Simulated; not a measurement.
# Zinc-blende AgI (metastable phase)

The numbers are results of r²SCAN (PAW), not measurements.

Settings: plane-wave cutoff 600 eV, 10×10×10 k mesh, no spin polarisation, scalar-relativistic PAW data made under PBE.

Cell (measured lattice):

```yaml
crystal:
  lattice:
    - [0.00000, 3.24950, 3.24950]
    - [3.24950, 0.00000, 3.24950]
    - [3.24950, 3.24950, 0.00000]
  atoms:
    - { symbol: Ag, position: [0.00000, 0.00000, 0.00000] }
    - { symbol: I, position: [0.75000, 0.75000, 0.75000] }
```

```json
{
  "elastic constant C11": "37.6 GPa",
  "elastic constant C12": "33.7 GPa",
  "elastic constant C44": "6.30 GPa",
  "Voigt–Reuss–Hill bulk modulus": "35.0 GPa",
  "polycrystal shear modulus (Hill average)": "3.94 GPa",
  "young_modulus": "11.4 GPa",
  "poisson_ratio": "0.446"
}
```

Note: the cell isn't this level's own, so it is under some stress, which shifts stiffness and frequencies.

Elastic constants are with the ions relaxed.

Spin–orbit coupling is not included.

The computed numbers hold no vibrational or temperature effects.

The result took around 12 core-minutes (rough).

The program is a first-principles code.
